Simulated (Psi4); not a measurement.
# NO2F (nitryl fluoride): SVWN5/cc-pVTZ

What is the energy change on altering one bond length of NO2F (nitryl fluoride) at SVWN5/cc-pVTZ? 

Program for the calculation: Psi4 1.11.

## Step 1: Starting point

The species is NO2F (4 atoms), meant as a singlet with charge 0. SMILES: `O=[N+]([O-])F`. Geometry: relaxed at PBE0-D4/def2-TZVP.

Bond lengths: O1–N2 1.170 Å, N2–O3 1.170 Å, N2–F4 1.442 Å. Angles: O1–N2–O3 135.6°, O1–N2–F4 112.2°, O3–N2–F4 112.2°.

## Step 2: Energy and forces at SVWN5/cc-pVTZ

The input, run.py:

```python
import psi4

psi4.set_memory(2200000000)
psi4.set_num_threads(1)
psi4.set_output_file('psi4.out', False)

geom = psi4.geometry("""
O      0.188290     0.469930     1.120250
N      0.079720    -0.071800     0.089140
O      0.476580    -1.068680    -0.376880
F     -0.744590     0.670550    -0.832510
symmetry c1
no_reorient
no_com
""")

options = {'basis': 'cc-pVTZ', 'puream': True, 'e_convergence': 1e-09, 'd_convergence': 1e-08, 'scf_type': 'pk', 'dft_radial_points': 99, 'dft_spherical_points': 590}
psi4.set_options(options)

e, wfn = psi4.gradient("scf", dft_functional={"name": "SVWN5", "x_functionals": {"LDA_X": {}}, "c_functionals": {"LDA_C_VWN": {}}}, return_wfn=True)
print('gradient / Eh bohr^-1')
print(e.np.round(6))
print(f'energy = {wfn.energy():.10f} Eh')
```

Run with:

```bash
$ python run.py
```

psi4.out:

```text
[...]
  Running in c1 symmetry.
[...]
  Nuclear repulsion =  124.476506262533732
[...]
  Multiplicity = 1
[...]
  Nalpha       = 16
  Nbeta        = 16
[...]
    Number of basis functions: 120
[...]
   @RKS iter   1:  -302.78153335464822    1.42704e-01   5.98856e-03 DIIS/ADIIS
[...]
   @RKS iter  12:  -302.93801392741943   -6.25278e-13   1.48482e-09 DIIS
[...]
    Orbital Energies [Eh]
    ---------------------
    Doubly Occupied:
       1A    -24.136022     2A    -18.718808     3A    -18.718783
       4A    -14.191066     5A     -1.261588     6A     -1.101442
       7A     -1.089879     8A     -0.650660     9A     -0.585219
      10A     -0.569596    11A     -0.534272    12A     -0.404311
      13A     -0.388035    14A     -0.367729    15A     -0.360092
      16A     -0.315040
[...]
  @RKS Final Energy:  -302.93801392741943
   => Energetics <=
    Nuclear Repulsion Energy =            124.4765062625337322
    One-Electron Energy =                -666.0511537933516593
    Two-Electron Energy =                 270.8880322502276385
    DFT Exchange-Correlation Energy =     -32.2513986468291165
    Empirical Dispersion Energy =           0.0000000000000000
    VV10 Nonlocal Energy =                  0.0000000000000000
    Total Energy =                       -302.9380139274194335
[...]
 Multipole Moments:
 ------------------------------------------------------------------------------------
     Multipole            Electronic (a.u.)      Nuclear  (a.u.)        Total (a.u.)
 ------------------------------------------------------------------------------------
 L = 1.  Multiply by 2.5417464519 to convert [e a0] to [Debye]
 Dipole X            :          1.6312514           -1.5577201            0.0735312
 Dipole Y            :         -1.4690659            1.4028382           -0.0662277
 Dipole Z            :          1.8238834           -1.7416661            0.0822174
 Magnitude           :                                                    0.1286571
[...]
  -Total Gradient:
     Atom            X                  Y                   Z
    ------   -----------------  -----------------  -----------------
       1       -0.000687067599    -0.006435848545    -0.010807906855
       2       -0.001972221299     0.001770446220    -0.002202740163
       3       -0.003869186235     0.010543824736     0.005712492865
       4        0.006528420524    -0.005878370389     0.007298092303
[...]
```

Standard output:

```text
gradient / Eh bohr^-1
[[-0.000687 -0.006436 -0.010808]
 [-0.001972  0.00177  -0.002203]
 [-0.003869  0.010544  0.005712]
 [ 0.006528 -0.005878  0.007298]]
energy = -302.9380139274 Eh
```

Wall time 20 s (1 thread of Intel Xeon 6975P-C (Granite Rapids), shared host); peak memory 0.7 GiB.

## Step 3: The distorted shape

The input, calc.py:

```python
import psi4

psi4.set_memory('2200 MB')
psi4.set_num_threads(1)
psi4.core.set_output_file('fno2.out', False)

m = psi4.geometry("""
0 1
O      0.58952085     0.67757264     2.37826757
N      0.38435329    -0.34614869     0.42975207
O      1.13431000    -2.22997887    -0.45089810
F     -1.40707118     1.26715585    -1.57321590
units au
symmetry c1
""")

options = {'basis': 'cc-pVTZ', 'puream': True, 'e_convergence': 1e-09, 'd_convergence': 1e-08, 'scf_type': 'pk', 'dft_radial_points': 99, 'dft_spherical_points': 590}
psi4.set_options(options)

e_tot, wfn = psi4.gradient("scf", dft_functional={"name": "SVWN5", "x_functionals": {"LDA_X": {}}, "c_functionals": {"LDA_C_VWN": {}}}, molecule=m, return_wfn=True)
print('gradient / Eh bohr^-1')
print(e_tot.np.round(6))
print(f'energy = {wfn.energy():.10f} Eh')
```

Run with:

```bash
$ python calc.py
```

fno2.out:

```text
[...]
  Running in c1 symmetry.
[...]
  Nuclear repulsion =  118.641498282429524
[...]
  Multiplicity = 1
[...]
  Nalpha       = 16
  Nbeta        = 16
[...]
    Number of basis functions: 120
[...]
   @RKS iter   1:  -302.79741289939960   -5.16767e-02   5.54871e-03 ADIIS/DIIS
[...]
   @RKS iter  12:  -302.92900748987256   -6.82121e-13   1.19646e-09 DIIS
[...]
    Orbital Energies [Eh]
    ---------------------
    Doubly Occupied:
       1A    -24.089059     2A    -18.747803     3A    -18.747778
       4A    -14.190427     5A     -1.252676     6A     -1.104347
       7A     -1.037233     8A     -0.637538     9A     -0.583904
      10A     -0.575691    11A     -0.549799    12A     -0.379192
      13A     -0.372723    14A     -0.365451    15A     -0.343227
      16A     -0.321744
[...]
  @RKS Final Energy:  -302.92900748987256
   => Energetics <=
    Nuclear Repulsion Energy =            118.6414982824295237
    One-Electron Energy =                -654.6084385575671831
    Two-Electron Energy =                 265.2050534030698827
    DFT Exchange-Correlation Energy =     -32.1671206178047910
    Empirical Dispersion Energy =           0.0000000000000000
    VV10 Nonlocal Energy =                  0.0000000000000000
    Total Energy =                       -302.9290074898725607
[...]
 Multipole Moments:
 ------------------------------------------------------------------------------------
     Multipole            Electronic (a.u.)      Nuclear  (a.u.)        Total (a.u.)
 ------------------------------------------------------------------------------------
 L = 1.  Multiply by 2.5417464519 to convert [e a0] to [Debye]
 Dipole X            :         -0.4069588            0.7536606            0.3467018
 Dipole Y            :          0.3664844           -0.6787187           -0.3122343
 Dipole Z            :         -0.4550091            0.8426521            0.3876430
 Magnitude           :                                                    0.6065966
[...]
  -Total Gradient:
     Atom            X                  Y                   Z
    ------   -----------------  -----------------  -----------------
       1        0.008754631220    -0.008496242334     0.008913721816
       2        0.008919493297    -0.008037915697     0.009974787670
       3        0.008476956099    -0.007017305090     0.010351429844
       4       -0.026150679829     0.023551103699    -0.029239492516
[...]
```

On the terminal:

```text
gradient / Eh bohr^-1
[[ 0.008755 -0.008496  0.008914]
 [ 0.008919 -0.008038  0.009975]
 [ 0.008477 -0.007017  0.010351]
 [-0.026151  0.023551 -0.029239]]
energy = -302.9290074899 Eh
```

Wall time 18 s (1 thread of Intel Xeon 6975P-C (Granite Rapids), shared host); peak memory 0.7 GiB.

## Step 4: What came out

Level: SVWN5/cc-pVTZ.

| quantity | value |
| --- | --- |
| first shape: total energy | -302.93801 Eh |
| first shape: dipole moment | 0.33 D |
| first shape: HOMO energy | -8.57 eV |
| first shape: LUMO energy | -3.77 eV |
| first shape: HOMO–LUMO gap | 4.80 eV |
| first shape: largest force on an atom | 0.648 eV/Å |
| distorted shape: total energy | -302.92901 Eh |
| distorted shape: dipole moment | 1.54 D |
| distorted shape: HOMO energy | -8.76 eV |
| distorted shape: LUMO energy | -4.30 eV |
| distorted shape: HOMO–LUMO gap | 4.46 eV |
| distorted shape: largest force on an atom | 2.353 eV/Å |
| energy change with the N2–F4 bond stretched from 1.442 to 1.659 Å | 0.245 eV |

In words: With the N2–F4 bond stretched from 1.442 to 1.659 Å the energy rises by 0.25 eV (5.7 kcal/mol). The first shape isn't relaxed at this level, so the change isn't measured from a minimum. The largest force (first shape) is 0.65 eV/Å: the shape isn't a stationary point for this species at this level.
